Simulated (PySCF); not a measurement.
Gas-phase reaction: 2 SiF(OH)3 + SiH3F → 3 SiHF + 3 H2O2

Computed with PySCF and rigid-rotor harmonic-oscillator thermochemistry at 1 bar. † marks an energy on the PBE0/def2-TZVP geometry and frequencies; other levels use their own. MP2 freezes the core. 6-31G* has spherical d functions here. All species are closed-shell singlets. B3LYP is the form with VWN-RPA correlation. SiF(OH)3, SiHF: computed as isolated molecules; such fragments, hydroxides, amides, oligomers or adducts are transient or little studied in the gas. MP2 isn't extrapolated to the basis-set limit. Warning, point group unlike the PBE0 one: SiF(OH)3 (B3LYP/6-31G*, PBE/def2-SVP).

```tsv
level	ΔH°(298 K), kJ
B3LYP/6-31G*	[?]
BLYP/def2-TZVP†	2085
MP2/def2-SVP†	2276
PBE/def2-SVP	[?]
LDA/def2-TZVP†	2312
```

Problem. Some entries are withheld; supply them.

Solution. 
- B3LYP/6-31G*, ΔH°(298 K), kJ: 2108
- PBE/def2-SVP, ΔH°(298 K), kJ: 2068
